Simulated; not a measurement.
# Redistribution: C3H7Cl + C4H9Cl → C3H8 + C4H8Cl2

Species: C3H7Cl (2-chloropropane) `CC(C)Cl`, singlet; C4H9Cl (2-chlorobutane) `CCC(C)Cl`, singlet; C3H8 (propane) `CCC`, singlet; C4H8Cl2 `CC(Cl)CCCl`, singlet. The partners trade Cl for H; both sit on C, so the bond types are kept.

Shapes, held fixed at every level: PBE0-D4/def2-TZVP. Flexible molecules stand in one conformer, not always the lowest. Programs: an electronic-structure code. The zero-point and thermal change to 298 K, harmonic and unscaled (PBE0-D4/def2-TZVP), is +1.4 kJ/mol.

```json
{"level": "SPW92/def2-TZVPP", "kind": "LDA", "ΔH(298 K) (kJ/mol)": "+19.8", "less CCSD(T)/CBS estimate": "+2.4"}
{"level": "wB97M-V/def2-TZVPP", "kind": "range-separated hybrid", "ΔH(298 K) (kJ/mol)": "+17.0", "less CCSD(T)/CBS estimate": "-0.4"}
{"level": "wB97X-V/def2-TZVPP", "kind": "range-separated hybrid", "ΔH(298 K) (kJ/mol)": "+16.1", "less CCSD(T)/CBS estimate": "-1.3"}
{"level": "MP2/def2-SVP", "kind": "perturbation theory", "ΔH(298 K) (kJ/mol)": "+18.1", "less CCSD(T)/CBS estimate": "+0.7"}
{"level": "MP2/def2-TZVPP", "kind": "perturbation theory", "ΔH(298 K) (kJ/mol)": "+17.9", "less CCSD(T)/CBS estimate": "+0.5"}
{"level": "CCSD/def2-SVP", "kind": "coupled cluster or CI", "ΔH(298 K) (kJ/mol)": "+16.2", "less CCSD(T)/CBS estimate": "-1.2"}
{"level": "CCSD/def2-TZVPP", "kind": "coupled cluster or CI", "ΔH(298 K) (kJ/mol)": "+15.3", "less CCSD(T)/CBS estimate": "-2.1"}
{"level": "CCSD(T)/CBS estimate", "kind": "coupled cluster or CI", "ΔH(298 K) (kJ/mol)": "+17.4", "less CCSD(T)/CBS estimate": "0.0"}
```

The highest level, CCSD(T)/CBS estimate, gives ΔH(298 K) = +17.4 kJ/mol; the levels span +15.3 to +19.8. The column of differences is taken from that level and isn't an error. No measured value is set beside it here. The CBS estimate extrapolates MP2 from def2-TZVPP and def2-QZVPP and adds CCSD(T) − MP2 in the triple-zeta set, cores frozen.

Timing: 24 of the runs behind this (inputs of 11 to 14 atoms) took 1.2 s to 6.8 min of wall time each (median 9.3 s), on 2 to 4 threads of various AMD EPYC and Arm Neoverse processors (where recorded), plus one NVIDIA H100 GPU for 6 of the runs. Among them: CCSD(T)/def2-SVP single point (4 runs), 2.2 to 7 s each on 2 to 4 threads, plus one NVIDIA H100 GPU for one of the runs; CCSD(T)/def2-TZVPP single point (4 runs), 11 s to 6.8 min each on 2 to 4 threads, plus one NVIDIA H100 GPU for one of the runs. This isn't a like-for-like benchmark. Some hosts and some GPUs were shared with other jobs. The program was a development build.
